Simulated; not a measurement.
Breaking the P1–H2 bond in PH3 (SMILES P) (multiplicity 1 held, fragments rigid). Energies count from the point at 1.419 Å.
Geometry at that point (charge 0, multiplicity 1):
```xyz
4

P     -0.0010     0.0001     0.1282
H     -0.4809     1.0879    -0.6459
H      1.1907    -0.1237    -0.6315
H     -0.6944    -0.9657    -0.6460
```

Signs of static correlation in cc-pV(D+d)Z, with CASSCF(2,2), from runs.

```csv
R (Å),T1 of restricted CCSD,⟨S²⟩ of UHF,largest double amplitude of restricted CCSD,weight of the CASSCF reference in MRCISD,CASSCF natural occupations
1.135,0.011,0.000,0.054,0.928,1.99 0.01
1.277,0.011,0.000,0.054,0.928,1.99 0.01
1.419,0.011,0.000,0.053,0.928,1.98 0.02
1.561,0.012,0.000,0.058,0.928,1.97 0.03
1.703,0.013,0.000,0.070,0.928,1.95 0.05
1.915,0.016,0.000,[?],0.928,1.92 0.08
2.128,0.021,0.472,0.192,0.928,1.86 0.14
2.483,0.032,0.821,0.340,0.928,1.71 0.29
2.838,0.047,0.942,[?],0.928,1.52 0.48
3.263,0.063,0.992,0.648,0.928,1.32 0.68
3.831,0.076,1.010,0.805,0.928,1.15 0.85
4.540,0.080,1.014,0.906,0.928,1.05 0.95
```

Problem. Complete the blanks.

Solution. 
- 1.915, largest double amplitude of restricted CCSD: 0.112
- 2.838, largest double amplitude of restricted CCSD: 0.486

Doubts at one or more of the structures used: a restricted determinant that unrestricted orbitals would lower (R-CCSD(T)/cc-pV(D+d)Z); other coupled-cluster roots lie near (R-CCSD(T)/cc-pV(D+d)Z); T1 above 0.05 (R-CCSD(T)/cc-pV(D+d)Z, U-CCSD(T)/cc-pV(D+d)Z); a spin-contaminated determinant (U-CCSD(T)/cc-pV(D+d)Z).
